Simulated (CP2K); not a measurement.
# HF/STO-3G run of NOF (nitrosyl fluoride)

Aim: the vertical ionisation energy of NOF (nitrosyl fluoride) at HF/STO-3G, from 2 runs. 

The calculation is run with CP2K 2026.2.

4 further runs of the same task are left out: 4 that didn't finish.

## 1. The structure to begin with

The species is NOF (3 atoms), meant as a singlet with charge 0. SMILES: `O=NF`. The shape is that of a PBE0-D4/def2-TZVP optimisation.

Bond lengths: O1–N2 1.127 Å, N2–F3 1.483 Å. Angles: O1–N2–F3 110.4°.

## 2. The energy at HF/STO-3G

File molecule.xyz:

```xyz
3

O      0.868350     0.242970     0.504740
N      0.148930    -0.482540     0.029910
F     -1.017290     0.239580    -0.534650
```

File qs.inp:

```
&FORCE_EVAL
  METHOD QS
  &DFT
    BASIS_SET_FILE_NAME ./sto_3g.basis
    POTENTIAL_FILE_NAME POTENTIAL
    CHARGE 0
    MULTIPLICITY 1
    # Quickstep
    &QS
      METHOD GAPW
      EPS_DEFAULT 1.0E-10
    &END QS
    # plane-wave cutoff in Ry
    &MGRID
      CUTOFF 280
      REL_CUTOFF 50
      NGRIDS 4
    &END MGRID
    # no periodic images
    &POISSON
      PERIODIC NONE
      POISSON_SOLVER MULTIPOLE
    &END POISSON
    &SCF
      SCF_GUESS ATOMIC
      EPS_SCF 1.0E-07
      MAX_SCF 150
      ADDED_MOS 3
      &DIAGONALIZATION
        ALGORITHM STANDARD
      &END DIAGONALIZATION
      &MIXING
        METHOD DIRECT_P_MIXING
        ALPHA 0.4
      &END MIXING
    &END SCF
    # functional
    &XC
      &XC_FUNCTIONAL NONE
      &END XC_FUNCTIONAL
      # exact exchange
      &HF
        FRACTION 1
        &SCREENING
          EPS_SCHWARZ 1.0E-10
          SCREEN_ON_INITIAL_P F
        &END SCREENING
        &INTERACTION_POTENTIAL
          POTENTIAL_TYPE COULOMB
        &END INTERACTION_POTENTIAL
        &MEMORY
          MAX_MEMORY 1050
        &END MEMORY
      &END HF
    &END XC
    # extra output
    &PRINT
      &MOMENTS
        PERIODIC F
        REFERENCE COM
        MAX_MOMENT 1
      &END MOMENTS
      &MO ON
        ENERGIES T
        OCCUPATION_NUMBERS T
        NDIGITS 6
        &EACH
          QS_SCF 0
        &END EACH
        ADD_LAST NUMERIC
      &END MO
      &LOWDIN ON
      &END LOWDIN
      &HIRSHFELD OFF
      &END HIRSHFELD
    &END PRINT
  &END DFT
  &SUBSYS
    # box in angstrom
    &CELL
      ABC [angstrom] 8.9 7.7 8
      PERIODIC NONE
    &END CELL
    &TOPOLOGY
      COORD_FILE_NAME molecule.xyz
      COORD_FILE_FORMAT XYZ
      &CENTER_COORDINATES
      &END CENTER_COORDINATES
    &END TOPOLOGY
    &KIND O
      BASIS_SET STO-3G
      POTENTIAL ALL
      LEBEDEV_GRID 194
      RADIAL_GRID 100
    &END KIND
    &KIND N
      BASIS_SET STO-3G
      POTENTIAL ALL
      LEBEDEV_GRID 194
      RADIAL_GRID 100
    &END KIND
    &KIND F
      BASIS_SET STO-3G
      POTENTIAL ALL
      LEBEDEV_GRID 194
      RADIAL_GRID 100
    &END KIND
  &END SUBSYS
&END FORCE_EVAL

&GLOBAL
  PROJECT qs
  RUN_TYPE ENERGY
  PRINT_LEVEL MEDIUM
&END GLOBAL
```

On the command line:

```sh
$ OMP_NUM_THREADS=1 cp2k.psmp -i qs.inp -o qs.out
```

Log:

```text
CP2K| version string:                                       CP2K version 2026.2
 CP2K| Input file name                                                    qs.inp

 GLOBAL| Basis set file name                                      ./sto_3g.basis
 GLOBAL| Potential file name                                           POTENTIAL
 GLOBAL| Coordinate file name                                       molecule.xyz
 GLOBAL| Method name                                                        CP2K
 GLOBAL| Project name                                                         qs
 GLOBAL| Run type                                                         ENERGY
 GLOBAL| FFT library                                                       FFTW3
 GLOBAL| Diagonalization library                                       ScaLAPACK
 GLOBAL| Global print level                                               MEDIUM
 GLOBAL| Total number of message passing processes                             1
 GLOBAL| Number of threads for this process                                    1
 GLOBAL| CPU model name                                                  UNKNOWN

 CELL| Volume [angstrom^3]:                                           548.240000
 CELL| Vector a [angstrom]:       8.900     0.000     0.000   |a| =     8.900000
 CELL| Vector b [angstrom]:       0.000     7.700     0.000   |b| =     7.700000
 CELL| Vector c [angstrom]:       0.000     0.000     8.000   |c| =     8.000000
 CELL| Angle (b,c), alpha [degree]:                                    90.000000
 CELL| Angle (a,c), beta  [degree]:                                    90.000000
 CELL| Angle (a,b), gamma [degree]:                                    90.000000
 CELL| Numerically orthorhombic:                                             YES
 CELL| Periodicity                                                          NONE

 GENERATE|  Preliminary Number of Bonds generated:                             0
 GENERATE|  Achieved consistency in connectivity generation.

 PW_GRID| Information for grid number                                          1
 PW_GRID| Cutoff [a.u.]                                                     40.2
 PW_GRID| spherical cutoff:                                                   NO
 PW_GRID|   Bounds   1              0      49                Points:          50
 PW_GRID|   Bounds   2              0      49                Points:          50
 PW_GRID|   Bounds   3              0      49                Points:          50
 PW_GRID| Volume element (a.u.^3)  0.2960E-01     Volume (a.u.^3)      3699.7070
 PW_GRID| Grid span                                                    HALFSPACE

 DFT| Spin restricted Kohn-Sham (RKS) calculation                            RKS
 DFT| Multiplicity                                                             1
 DFT| Number of spin states                                                    1
 DFT| Charge                                                                   0
 DFT| Self-interaction correction (SIC)                                       NO
 DFT| Cutoffs: density                                              1.000000E-10
 DFT|          gradient                                             1.000000E-10
 DFT|          tau                                                  1.000000E-10
 DFT|          cutoff_smoothing_range                               0.000000E+00
 DFT| XC density smoothing                                                  NONE
 DFT| XC derivatives                                                          PW

 FUNCTIONAL| NO EXCHANGE-CORRELATION FUNCTIONAL USED.

 QS| Method:                                                                GAPW
 QS| Density plane wave grid type                        NON-SPHERICAL FULLSPACE
 QS| Number of grid levels:                                                    4
 QS| Density cutoff [a.u.]:                                                140.0
 QS| Multi grid cutoff [a.u.]: 1) grid level                               140.0
 QS|                           2) grid level                                46.7
 QS|                           3) grid level                                15.6
 QS|                           4) grid level                                 5.2
 QS| Grid level progression factor:                                          3.0
 QS| Relative density cutoff [a.u.]:                                        25.0
 QS| Interaction thresholds: eps_pgf_orb:                                1.0E-05
 QS|                         eps_filter_matrix:                          0.0E+00
 QS|                         eps_core_charge:                            1.0E-12
 QS|                         eps_rho_gspace:                             1.0E-10
 QS|                         eps_rho_rspace:                             1.0E-10
 QS|                         eps_gvg_rspace:                             1.0E-05
 QS|                         eps_ppl:                                    1.0E-02
 QS|                         eps_ppnl:                                   1.0E-07
 QS| GAPW|      One center basis from orbital basis primitives
 QS| GAPW|                   eps_fit:                                    1.0E-04
 QS| GAPW|                   eps_iso:                                    1.0E-12
 QS| GAPW|                   eps_svd:                                    1.0E-08
 QS| GAPW|                   eps_cpc:                                    1.0E-10
 QS| GAPW|   atom-r-grid: quadrature:                                     GC_LOG
 QS| GAPW|      atom-s-grid:  max l :                                          2
 QS| GAPW|      max_l_rho0 :                                                   2

 ATOMIC KIND INFORMATION
[... 185 lines left out ...]
  Step     Update method      Time    Convergence         Total energy    Change
[... 1 line left out ...]
  Decoupling Energy:                                               0.0000002178
[... 2 lines left out ...]
  Decoupling Energy:                                               0.0001227627
[... 1 line left out ...]
  Decoupling Energy:                                               0.0001635764
[... 1 line left out ...]
  Decoupling Energy:                                               0.0001246375
[... 1 line left out ...]
  Decoupling Energy:                                               0.0000807827
[... 1 line left out ...]
  Decoupling Energy:                                               0.0000508724
[... 1 line left out ...]
  Decoupling Energy:                                               0.0000049202
[... 1 line left out ...]
  Decoupling Energy:                                               0.0000058498
[... 1 line left out ...]
  Decoupling Energy:                                               0.0000066029
[... 1 line left out ...]
  Decoupling Energy:                                               0.0000069108
[... 1 line left out ...]
  Decoupling Energy:                                               0.0000070220
[... 1 line left out ...]
  Decoupling Energy:                                               0.0000076903
[... 1 line left out ...]
  Decoupling Energy:                                               0.0000069905
[... 1 line left out ...]
  Decoupling Energy:                                               0.0000069424
[... 1 line left out ...]
  Decoupling Energy:                                               0.0000069560
[... 1 line left out ...]
  Decoupling Energy:                                               0.0000069587
[... 1 line left out ...]
  Decoupling Energy:                                               0.0000069589
[... 1 line left out ...]
  Decoupling Energy:                                               0.0000069592
[... 1 line left out ...]
  Decoupling Energy:                                               0.0000069591
[... 1 line left out ...]
  Decoupling Energy:                                               0.0000069591
[... 2 lines left out ...]
  *** SCF run converged in    20 steps ***

  Electronic density on regular grids:        -17.4082807136        6.5917192864
  Core density on regular grids:               24.0000000000        0.0000000000
  Hard and soft densities (Lebedev):          -26.8625935426      -20.2708361560
  Total Rho_soft + Rho1_hard - Rho1_soft      -24.0000381002
  Total charge density (r-space):              -0.0000381002
  Total Rho_soft + Rho0_soft (g-space):        -0.0000382762

  Overlap energy of the core charge distribution:               0.00000058888664
  Self energy of the core charge distribution:               -225.27308665585130
  Core Hamiltonian energy:                                    -16.83858388045450
  Hartree energy:                                              37.85347109278159
  Exchange-correlation energy:                                  0.00000000000000
  Hartree-Fock Exchange energy:                               -24.99970991707454

  GAPW| Exc from hard and soft atomic rho1:                     0.00000000000000
  GAPW| local Eh = 1 center integrals:                          3.76157216351119

  Total energy:                                              -225.49633660820089

 MO| EIGENVALUES AND OCCUPATION NUMBERS
 MO|
 MO|  Index      Eigenvalue [a.u.]        Eigenvalue [eV]             Occupation
 MO|      1             -25.956992            -706.325677               2.000000
 MO|      2             -20.472484            -557.084618               2.000000
 MO|      3             -15.598053            -424.444615               2.000000
[... 11 lines of this table left out ...]
 MO|     15               0.913865              24.867518               0.000000
 MO| Sum:                                                              24.000000
 MO| E(Fermi):           -0.356659 a.u.         -9.705192 eV
 MO| Band gap:            0.566848 a.u.         15.424711 eV

 !-----------------------------------------------------------------------------!
                     Mulliken Population Analysis

 #  Atom  Element  Kind  Atomic population                           Net charge
       1     O        1          8.065983                             -0.065983
       2     N        2          6.831794                              0.168206
       3     F        3          9.102223                             -0.102223
 # Total charge                             24.000000                 -0.000000

 !-----------------------------------------------------------------------------!

 LOWDIN POPULATION ANALYSIS

 #  Atom  Element  Kind  Atomic population                           Net charge
       1     O        1          8.023683                             -0.023683
       2     N        2          6.877512                              0.122488
       3     F        3          9.098804                             -0.098804
 # Total charge                             24.000000                  0.000000

 ELECTRIC/MAGNETIC MOMENTS
  Reference Point [Bohr]              8.42091078      7.56659954      7.52303557
  Charges
    Electronic=    -24.00000000    Core=    24.00000000    Total=    -0.00000000
  Dipoles are based on the traditional operator.
  Dipole moment [Debye]
    X=  0.2982697E+00 Y=  0.1335246E+00 Z=  0.1788942E+00  Total=      0.3725543

 ENERGY| Total FORCE_EVAL ( QS ) energy [hartree]           -225.496336608200892

 MEMORY| Estimated peak process memory [MiB]                                 342

 -------------------------------------------------------------------------------
 ----                             MULTIGRID INFO                            ----
 -------------------------------------------------------------------------------
 count for grid        1:           2612          cutoff [a.u.]          140.00
 count for grid        2:            407          cutoff [a.u.]           46.67
 count for grid        3:             41          cutoff [a.u.]           15.56
 count for grid        4:              0          cutoff [a.u.]            5.19
 total gridlevel count  :           3060

 -------------------------------------------------------------------------------
 -                                                                             -
 -                                T I M I N G                                  -
 -                                                                             -
 -------------------------------------------------------------------------------
 SUBROUTINE                       CALLS  ASD         SELF TIME        TOTAL TIME
                                MAXIMUM       AVERAGE  MAXIMUM  AVERAGE  MAXIMUM
 CP2K                                 1  1.0    0.007    0.007    2.480    2.480
 qs_energies                          1  2.0    0.000    0.000    2.308    2.308
 scf_env_do_scf                       1  3.0    0.000    0.000    2.246    2.246
 scf_env_do_scf_inner_loop           20  4.0    0.001    0.001    2.246    2.246
 qs_ks_update_qs_env                 20  5.0    0.000    0.000    1.579    1.579
 rebuild_ks_matrix                   20  6.0    0.000    0.000    1.579    1.579
 qs_ks_build_kohn_sham_matrix        20  7.0    0.002    0.002    1.579    1.579
 fft_wrap_pw1pw2                    225  9.3    0.002    0.002    1.469    1.469
 fft_wrap_pw1pw2_140                102 10.2    0.015    0.015    1.375    1.375
 fft3d_s                            226 11.3    0.874    0.874    0.881    0.881
 qs_rho_update_rho_low               21  5.0    0.000    0.000    0.699    0.699
 calculate_rho_elec                  21  6.0    0.036    0.036    0.697    0.697
 density_rs2pw                       21  7.0    0.001    0.001    0.638    0.638
 pw_gather_s                        124 10.8    0.438    0.438    0.438    0.438
 sum_up_and_integrate                20  8.0    0.000    0.000    0.396    0.396
 -------------------------------------------------------------------------------

 -------------------------------------------------------------------------------
```

Wall time 2.7 s (1 thread of Arm Neoverse V2, shared host); peak memory 0.33 GiB.

(Part 1 of 2 ends here.)
